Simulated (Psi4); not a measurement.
**C3H2O+ (SMILES [CH2+][C]=C=O) at 4 levels**

Aim: a comparison of 4 runs (UHF/3-21G, UHF/def2-SVP, UPBE0/def2-SVP, U-mPWPW-D4/6-311++G(3df,3pd)) of C3H2O+. 

The calculation is run with Psi4 1.11.

2 further runs of the same task are left out: 2 that didn't finish.

### 1 The molecule

C3H2O+: 6 atoms, total charge +1, spin state doublet. As SMILES, `[CH2+][C]=C=O`. Geometry: relaxed at GFN2-xTB.

Bond lengths: C1–C2 1.283 Å, C2–C3 1.315 Å, C3–O4 1.131 Å, C1–H5 1.096 Å, C1–H6 1.095 Å. Angles: C1–C2–C3 179.8°, C2–C3–O4 179.9°, C2–C1–H5 123.8°, C2–C1–H6 123.7°, H5–C1–H6 112.5°.

### 2 The energy at UHF/3-21G (run 1)

Input file c3h2o.dat:

```
memory 1600 mb

molecule system {
  1 2
  C     -0.300140     0.977400    -0.300850
  C      0.059050    -0.199820     0.062550
  C      0.430620    -1.405680     0.432960
  O      0.751350    -2.442640     0.751450
  H      0.269630     1.599230    -1.000250
  H     -1.210500     1.471500     0.054140
  units angstrom
  symmetry c1
  no_reorient
  no_com
}

set reference uhf
set puream true
set e_convergence 1e-09
set d_convergence 1e-08
set scf_type pk
set maxiter 200

result, w = energy('hf/3-21G', return_wfn=True)
print_variables()
```

Command:

```
$ psi4 -i c3h2o.dat -o c3h2o.out -n 1
```

c3h2o.out:

```text
[...]
  Running in c1 symmetry.
[...]
  Nuclear repulsion =   89.239172977244976
[...]
  Multiplicity = 2
[...]
  Nalpha       = 14
  Nbeta        = 13
[...]
    Number of basis functions: 40
[...]
   @UHF iter   1:  -188.10557111353143   -4.34201e-01   8.71332e-03 DIIS/ADIIS
[...]
   @UHF iter  22:  -188.19212500315075   -3.01270e-12   9.97881e-09 DIIS
[...]
   @S^2 Observed:                9.993093877E-01
[...]
  @UHF Final Energy:  -188.19212500315075
   => Energetics <=
    Nuclear Repulsion Energy =             89.2391729772449764
    One-Electron Energy =                -423.3073561296257594
    Two-Electron Energy =                 145.8760581492300616
    Total Energy =                       -188.1921250031507498
  UHF NO Occupations:
  HONO-2 :   12  A 1.9698657
  HONO-1 :   13  A 1.9183880
[...]
 Multipole Moments:
 ------------------------------------------------------------------------------------
     Multipole            Electronic (a.u.)      Nuclear  (a.u.)        Total (a.u.)
 ------------------------------------------------------------------------------------
 L = 1.  Multiply by 2.5417464519 to convert [e a0] to [Debye]
 Dipole X            :        -11.7078085           11.7297379            0.0219294
 Dipole Y            :         38.1723549          -38.2461482           -0.0737932
 Dipole Z            :        -11.7566760           11.7795133            0.0228374
 Magnitude           :                                                    0.0802987
[...]
```

Wall time 2.4 s (1 thread of AMD EPYC 7R43 (Zen 3), shared host); peak memory 0.18 GiB.

### 3 Energy and forces at UHF/def2-SVP (run 2)

Input file input.inp:

```
memory 1600 MB

molecule geom {
  1 2
  C     -0.300140     0.977400    -0.300850
  C      0.059050    -0.199820     0.062550
  C      0.430620    -1.405680     0.432960
  O      0.751350    -2.442640     0.751450
  H      0.269630     1.599230    -1.000250
  H     -1.210500     1.471500     0.054140
  symmetry c1
}

set {
  basis def2-SVP
  reference uhf
  puream true
  e_convergence 1e-09
  d_convergence 1e-08
  scf_type pk
  maxiter 200
}

e_tot, wfn = gradient('scf', return_wfn=True)
oeprop(wfn, 'MULLIKEN_CHARGES', 'LOWDIN_CHARGES', 'QUADRUPOLE')
print_variables()
```

Command:

```
$ psi4 -n 1 input.inp input.out
```

input.out:

```text
[...]
  Running in c1 symmetry.
[...]
  Nuclear repulsion =   89.239172977244991
[...]
  Multiplicity = 2
[...]
  Nalpha       = 14
  Nbeta        = 13
[...]
    Number of basis functions: 66
[...]
   @UHF iter   1:  -189.01217755295701   -4.66560e-01   5.51564e-03 ADIIS/DIIS
[...]
   @UHF iter  22:  -189.10534453611672   -7.44649e-12   7.79260e-09 DIIS
[...]
   @S^2 Observed:                9.749307269E-01
[...]
  @UHF Final Energy:  -189.10534453611672
   => Energetics <=
    Nuclear Repulsion Energy =             89.2391729772449906
    One-Electron Energy =                -424.9450353259580311
    Two-Electron Energy =                 146.6005178125963084
    Total Energy =                       -189.1053445361167178
  UHF NO Occupations:
  HONO-2 :   12  A 1.9770878
  HONO-1 :   13  A 1.9206220
[...]
  -Total Gradient:
     Atom            X                  Y                   Z
    ------   -----------------  -----------------  -----------------
       1        0.017256116863    -0.057312940874     0.017852555497
       2       -0.011136088081     0.036508989773    -0.011245248332
       3       -0.014878397532     0.047574646663    -0.014578202045
       4        0.013063126293    -0.041896137133     0.012845438899
       5       -0.003291356403     0.007624931886    -0.001708166756
       6       -0.001013401139     0.007500509685    -0.003166377263
[...]
```

Run time: 4.2 s. Hardware: 1 thread of AMD EPYC 7R43 (Zen 3), shared host; peak memory 0.22 GiB.

Run 3 isn't shown in full; the table further down has it.

### 4 A single-point energy at U-mPWPW-D4/6-311++G(3df,3pd) (density fitting) (run 4)

Input file calc.dat:

```
memory 1600 mb

molecule molecule1 {
  1 2
  C     -0.56718240     1.84701831    -0.56852410
  C      0.11158833    -0.37760507     0.11820237
  C      0.81375386    -2.65635022     0.81817582
  O      1.41984572    -4.61592062     1.42003470
  H      0.50952685     3.02210671    -1.89019856
  H     -2.28751347     2.78073199     0.10230977
  units bohr
  symmetry c1
}

set basis 6-311++G(3df,3pd)
set reference uks

result, w = energy("mpwpw-d4", return_wfn=True)
```

Command:

```
$ psi4 -i calc.dat -o calc.out -n 1
```

calc.out:

```text
[...]
  Running in c1 symmetry.
[...]
  Nuclear repulsion =   89.239173068324902
[...]
  Multiplicity = 2
[...]
  Nalpha       = 14
  Nbeta        = 13
[...]
    Number of basis functions: 192
[...]
   @DF-UKS iter   1:  -190.13962863312813   -6.92937e-03   3.74185e-03 DIIS/ADIIS
[...]
   @DF-UKS iter  11:  -190.38180754430016   -7.08797e-08   1.89461e-07 DIIS
[...]
   @S^2 Observed:                7.558984619E-01
[...]
  @DF-UKS Final Energy:  -190.38180754430016
   => Energetics <=
    Nuclear Repulsion Energy =             89.2391730683249023
    One-Electron Energy =                -426.2298545001444836
    Two-Electron Energy =                 171.8241554867981904
    DFT Exchange-Correlation Energy =     -25.2115078440451299
    Empirical Dispersion Energy =          -0.0037737552336676
    VV10 Nonlocal Energy =                  0.0000000000000000
    Total Energy =                       -190.3818075443001590
[...]
 Multipole Moments:
 ------------------------------------------------------------------------------------
     Multipole            Electronic (a.u.)      Nuclear  (a.u.)        Total (a.u.)
 ------------------------------------------------------------------------------------
 L = 1.  Multiply by 2.5417464519 to convert [e a0] to [Debye]
 Dipole X            :          0.8875935           -1.3428382           -0.4552447
 Dipole Y            :         -2.8995534            4.3813475            1.4817940
 Dipole Z            :          0.8935487           -1.3497644           -0.4562158
 Magnitude           :                                                    1.6158880
[...]
```

It took 28 s on 1 thread of AMD EPYC 7R43 (Zen 3), shared host; peak memory 0.93 GiB.

### 5 The series

```tsv
run	level	task	integration grid	energy (Eh)	HOMO energy (eV)	LUMO energy (eV)	⟨S²⟩	wall time
1	UHF/3-21G	energy	–	-188.192125	-18.33	-6.38	0.999	2.4 s
2	UHF/def2-SVP	gradient	–	-189.105345	-18.52	-6.40	0.975	4.2 s
3	UPBE0/def2-SVP	energy	99 radial × 590 angular	-189.963303	-15.02	-11.21	0.764	25 s
4	U-mPWPW-D4/6-311++G(3df,3pd) (density fitting)	energy	75 radial × 302 angular	-190.381808	-13.64	-12.27	0.756	28 s
```

### 6 Results

```
                                 quantity          value
                      run 4: total energy  -190.38181 Eh
run 4: HOMO energy (highest over α and β)      -13.64 eV
 run 4: LUMO energy (lowest over α and β)      -12.27 eV
                 run 4: dispersion energy   -9.91 kJ/mol
                              run 4: ⟨S²⟩          0.756
```

In words: Totals of different functionals can't be ranked against each other. Spin contamination of the reference: run 1 ⟨S²⟩ = 1.00, run 2 ⟨S²⟩ = 0.97. All runs together took 59 s, the longest 28 s.
